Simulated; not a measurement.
Surface energy of the (110) face of fcc Ca at several levels of theory

No measured value is used here.

```tsv
level (code)	value (J/m²)
LDA	(withheld)
PBE	0.54
r²SCAN	0.59
HSE06	0.53
```

Task: Some entries are withheld; supply them.

Result: 
- LDA, value (J/m²): 0.63

Computed faces are unreconstructed. HSE06: exact exchange on metals is sensitive to the k mesh and can open a false gap. Values are at the level's own relaxed cell; HSE06 at the r²SCAN cell. The program's density-functional and Hartree–Fock values are scalar-relativistic unless marked +SOC, with PAW data made under PBE.
